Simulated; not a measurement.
# C2HFN2: geometry optimisation

Aim: relax C2HFN2 at this level.

Program: an electronic-structure code. Level of theory: RKS PBE0-D4/def2-SVP. These are calculated values, not measurements.

### Step 1. The starting structure

SMILES `FC1N=C=N1`, 6 atoms, charge 0, spin multiplicity 1.

Atoms are counted from 1 here; the program's logs count them from 0.

Bond lengths: F1–C2 1.337 Å, C2–N3 1.455 Å, C2–N5 1.455 Å, C2–H6 1.105 Å, N3–C4 1.395 Å, C4–N5 1.395 Å. Angles: F1–C2–N3 117.8°, F1–C2–N5 117.8°, F1–C2–H6 111.1°, N3–C2–N5 70.7°, N3–C2–H6 117.1°, N5–C2–H6 117.1°, C2–N3–C4 95.2°, N3–C4–N5 74.2°, C2–N5–C4 95.2°.

Geometry (Å):

```xyz
6
C2HFN2
F    -1.5911    0.4212   -0.5557
C    -0.4114    0.2778    0.0568
N     0.1084   -1.0709    0.2223
C     1.4507   -0.7013    0.1302
N     0.7705    0.1133   -0.7755
H    -0.3272    0.9598    0.9219
```

### Step 2. Relaxation

The input, input.yaml:

```yaml
crystal:
  periodic: [false, false, false]
  atoms:
    - { symbol: F, position_ang: [-1.591095, 0.421191, -0.555715] }
    - { symbol: C, position_ang: [-0.411395, 0.277798, 0.056836] }
    - { symbol: "N", position_ang: [0.108441, -1.070856, 0.22228] }
    - { symbol: C, position_ang: [1.450713, -0.701268, 0.130178] }
    - { symbol: "N", position_ang: [0.770538, 0.113282, -0.775527] }
    - { symbol: H, position_ang: [-0.327192, 0.959844, 0.921948] }
basis:
  gaussian: { orbitals: def2-SVP }
hamiltonian:
  xc: pbe0
  dispersion: d4
output:
  forces: true
relax:
  f_tol: 0.003
  max_steps: 120
```

The run is started by

```console
$ dft run input.yaml --threads 1 --pin off --max-ram 2560MiB --backend cpu --events-out ev --progress --plain --runs-dir out
```

The program printed:

```text
Warning: RAYON_NUM_THREADS=1 ignored (pool sized by the plan → 1); use --threads N
The last accepted step is kept in <dir> (removed where the run ends without a failure and the disk answers)
Engine: dft, aarch64-unknown-linux-gnu
Functional definition: PBE0
  parameter a = 0.25
  parameter kappa = 0.804
  parameter beta = 0.06672455060314922
  exchange = (1 - a)*pbe_x(kappa = kappa, mu = beta*pi^2/3) + a*exact_x
  correlation = pbe_c(beta = beta)
855 factors; integrals over basis functions are off by at most 2.5e-4 eV
mean field evaluation 1: about -7765.6521 eV, gradient 2.4e1 eV
mean field evaluation 2: about -7765.7122 eV, gradient 2.5e1 eV
mean field evaluation 4: about -7766.7969 eV, gradient 8.0e-1 eV
mean field evaluation 8: about -7766.8612 eV, gradient 8.4e-2 eV
mean field evaluation 16: about -7766.8613 eV, gradient 2.0e-5 eV
mean field -7766.86125133 eV, -285.4268864189 hartree, gradient 2.0e-5 eV, S^2 0.000000; 0 other end points of the search recorded, 0 dependent functions left out
the calculation of the forces begins
reference -7766.86126585 eV, -285.4268869524 hartree; 18, 18 occupied and 57, 57 virtual orbitals, 855 factors
relax step   1: F+E_penalty+E_count = -7766.94417210 eV  Δ(F+E_penalty+E_count) = +0.000e0 eV  max|allowed force component| = 9.707e-1 eV/Å  Δτ_max = 0.0000 Å  (28 SCF iters, accepted)
these checks for a lower state are left out or cut short: starts, cluster_reference, orbital_swaps, neighbouring_geometries, increment
855 factors; integrals over basis functions are off by at most 2.4e-4 eV
mean field -7766.89259493 eV, -285.4280382747 hartree, gradient 8.4e-6 eV, S^2 0.000000; 0 other end points of the search recorded, 0 dependent functions left out
the calculation of the forces begins
reference -7766.89260941 eV, -285.4280388069 hartree; 18, 18 occupied and 57, 57 virtual orbitals, 855 factors
relax step   2: F+E_penalty+E_count = -7766.97562893 eV  Δ(F+E_penalty+E_count) = -3.146e-2 eV  max|allowed force component| = 5.312e-1 eV/Å  Δτ_max = 0.0148 Å  (33 SCF iters, accepted)
these checks for a lower state are left out or cut short: starts, cluster_reference, orbital_swaps, neighbouring_geometries, increment
855 factors; integrals over basis functions are off by at most 2.3e-4 eV
mean field -7766.90102122 eV, -285.4283479353 hartree, gradient 7.9e-6 eV, S^2 0.000000; 0 other end points of the search recorded, 0 dependent functions left out
the calculation of the forces begins
reference -7766.90103569 eV, -285.4283484670 hartree; 18, 18 occupied and 57, 57 virtual orbitals, 855 factors
relax step   3: F+E_penalty+E_count = -7766.98412095 eV  Δ(F+E_penalty+E_count) = -8.492e-3 eV  max|allowed force component| = 4.555e-2 eV/Å  Δτ_max = 0.0102 Å  (34 SCF iters, accepted)
these checks for a lower state are left out or cut short: starts, cluster_reference, orbital_swaps, neighbouring_geometries, increment
855 factors; integrals over basis functions are off by at most 2.3e-4 eV
mean field evaluation 32: about -7766.8354 eV, gradient 2.8e-1 eV
mean field -7766.90107832 eV, -285.4283500336 hartree, gradient 1.6e-5 eV, S^2 0.000000; 0 other end points of the search recorded, 0 dependent functions left out
the calculation of the forces begins
reference -7766.90109279 eV, -285.4283505654 hartree; 18, 18 occupied and 57, 57 virtual orbitals, 855 factors
relax step   4: F+E_penalty+E_count = -7766.98417288 eV  Δ(F+E_penalty+E_count) = -5.193e-5 eV  max|allowed force component| = 7.581e-3 eV/Å  Δτ_max = 0.0011 Å  (26 SCF iters, accepted)
these checks for a lower state are left out or cut short: starts, cluster_reference, orbital_swaps, neighbouring_geometries, increment
855 factors; integrals over basis functions are off by at most 2.3e-4 eV
mean field -7766.90107954 eV, -285.4283500783 hartree, gradient 2.0e-5 eV, S^2 0.000000; 0 other end points of the search recorded, 0 dependent functions left out
the calculation of the forces begins
reference -7766.90109401 eV, -285.4283506101 hartree; 18, 18 occupied and 57, 57 virtual orbitals, 855 factors
relax step   5: F+E_penalty+E_count = -7766.98417408 eV  Δ(F+E_penalty+E_count) = -1.201e-6 eV  max|allowed force component| = 1.514e-3 eV/Å  Δτ_max = 0.0002 Å  (21 SCF iters, accepted)
855 factors; integrals over basis functions are off by at most 2.3e-4 eV
mean field -7766.90107954 eV, -285.4283500783 hartree, gradient 2.0e-5 eV, S^2 0.000000; 1 other end points of the search recorded, 0 dependent functions left out
the calculation of the forces begins
reference -7766.90109401 eV, -285.4283506101 hartree; 18, 18 occupied and 57, 57 virtual orbitals, 855 factors
Total energy: -7766.98418855 eV, -285.4314042783 hartree
Atom 0 at    -1.570214     0.414479    -0.549836 Å, force     0.000678    -0.000449    -0.000098 eV/Å
Atom 1 at    -0.405815     0.275833     0.058146 Å, force    -0.001514     0.001142    -0.000084 eV/Å
Atom 2 at     0.108217    -1.055380     0.209562 Å, force     0.000711    -0.000021     0.000047 eV/Å
Atom 3 at     1.435606    -0.690676     0.132758 Å, force    -0.000282    -0.000364    -0.000218 eV/Å
Atom 4 at     0.755845     0.102993    -0.766541 Å, force     0.000005    -0.000118     0.000231 eV/Å
Atom 5 at    -0.323628     0.952742     0.915911 Å, force     0.000402    -0.000190     0.000122 eV/Å
Dipole moment:    -0.251970     0.381264     0.285272 e Å
```

Wall time 15 s (1 thread of Arm Neoverse V2, shared host); peak memory 0.14 GiB.

The steps of the relaxation:

```tsv
step	energy from step 1 (eV)	largest force component (eV/Å)
1	0.0000	0.9707
2	-0.0315	0.5312
3	-0.0399	0.0456
4	-0.0400	0.0076
5	-0.0400	0.0015
```

Bonds that changed most:

```tsv
bond	before (Å)	after (Å)	change (Å)
C2–N5	1.455	1.435	-0.020
C2–N3	1.455	1.435	-0.020
N3–C4	1.395	1.379	-0.017
C4–N5	1.395	1.379	-0.016
F1–C2	1.337	1.321	-0.016
C2–H6	1.105	1.096	-0.009
```

### Step 3. Results

```
             quantity      value
        energy gained  0.0400 eV
root mean square move    0.017 Å
        dipole moment     2.59 D
```

What this shows: Bond lengths: F1–C2 1.321 Å, C2–N3 1.435 Å, C2–N5 1.435 Å, C2–H6 1.096 Å, N3–C4 1.379 Å, C4–N5 1.379 Å. Angles: F1–C2–N3 117.5°, F1–C2–N5 117.5°, F1–C2–H6 111.2°, N3–C2–N5 70.1°, N3–C2–H6 117.6°, N5–C2–H6 117.6°, C2–N3–C4 95.4°, N3–C4–N5 73.4°, C2–N5–C4 95.4°. No frequencies were computed here.
